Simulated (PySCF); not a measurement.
H₃P, SMILES P. Heavy atoms are numbered as in [PH3:1]. Hydrogens are named by the atom that carries them.

Coordinates come from a PBE0-D3(BJ)/def2-TZVPD optimisation.

Computed with r2SCAN/def2-TZVPD run with PySCF.

Mulliken values depend strongly on the basis, most of all with diffuse functions as here. ESP charges are fitted to the potential on shells at 1.4 to 2.0 van der Waals radii. Atomic charges (e), one atom of each kind:

```json
[
 {"atom": "P1 (PH3)", "ESP fit": "-0.19", "meta-Löwdin": "-0.06", "IAO": "___", "Mulliken": "-0.28"},
 {"atom": "H on P1", "ESP fit": "0.06", "meta-Löwdin": "0.02", "IAO": "___", "Mulliken": "0.09"}
]
```

Question: Complete the blanks. (The exact figures need the calculation; the answer reports its results.)

Answer: 
- P1 (PH3), IAO: 0.01
- H on P1, IAO: 0.00
